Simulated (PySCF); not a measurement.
An unknown shows these calculated signals:

¹H NMR (500 MHz, computed): δ 10.01 (s, 1H), 9.56 (d, 1H), 8.53 (d, 1H).

¹³C{¹H} NMR (computed): δ 166.9 (CH), 158.6 (CH), 153.9 (CH).

Relativity neglected, gas phase, one computed conformer. Structure optimised with PBE0-D3(BJ)/def2-TZVP; GIAO B97-2/pcSseg-2 shieldings; PySCF.

Scale: ¹H and ¹³C vs TMS (reference shieldings calculated alike).

**Question.** Which of these does the molecule contain: a carboxylic acid, an ester, a heteroaromatic ring, a CH3CH2 unit?

**Answer.** 
- A carboxylic acid: no.
- An ester: no.
- A heteroaromatic ring: yes.
- A CH3CH2 unit: no.

The data belong to 1,2,4-Triazine, C3H3N3; they needn't prove each group on their own.

Carbon signals by region: 1 in the far downfield region (above 160 ppm), 2 in the sp2 and nitrile region (100–160 ppm). Above 160 ppm: 166.9, aromatic CH between two ring heteroatoms.

Shifts are as computed. Against solution values, carbons near 30 ppm lie about +3 ppm off and those near 130 ppm about +7 ppm. Of 1211 compounds with measured shifts, 218 miss one by over three times the rms of a fit or turn the order of signals round; such compounds aren't used in these exercises. No couplings were computed; multiplicities are counted from neighbouring protons, with m where these are inequivalent, close in shift, in a saturated or five-membered ring or joined by F or P, and br s for small geminal =CH2 splittings.

Time and hardware: the B97-2/pcSseg-2 NMR shielding run behind this (9 atoms in its input) took 41 s (wall time) on one thread of Arm Neoverse N1, with a peak memory of 0.93 GiB. The host was shared, so the time is rough.
